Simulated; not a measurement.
Species: NH3, charge 0, multiplicity 3. 
Coordinates optimised at B3LYP-D3(BJ)/def2-TZVP:
```xyz
4

N      0.0000     0.0000     0.0000
H     -0.6692    -0.8742     0.0049
H     -0.4211     1.0159     0.0515
H      1.0904    -0.1417    -0.0563
```
Charge 0, spin multiplicity 3.

Parts of the frozen-core correlation energy in cc-pVDZ (hartree). Frozen orbitals: 1; correlated occupied orbitals by spin: 5 and 3; virtual: 23 and 25.

```json
[
 {"term": "reference (HF)", "value": "-56.00159"},
 {"term": "MP2 opposite-spin", "value": "-0.12425"},
 {"term": "MP2 same-spin", "value": "-0.03971"},
 {"term": "CCSD correlation", "value": "___"},
 {"term": "(T)", "value": "-0.00423"},
 {"term": "CCSDT minus CCSD(T)", "value": "-0.00057"},
 {"term": "CCSDT(Q) minus CCSD(T)", "value": "-0.00087"},
 {"term": "T1 diagnostic", "value": "0.008"},
 {"term": "largest doubles amplitude", "value": "___"},
 {"term": "<S^2> of the reference", "value": "___"}
]
```

Q: Some entries are withheld; supply them.

A: 
- CCSD correlation, value: -0.18533
- largest doubles amplitude, value: 0.037
- <S^2> of the reference, value: 2.006
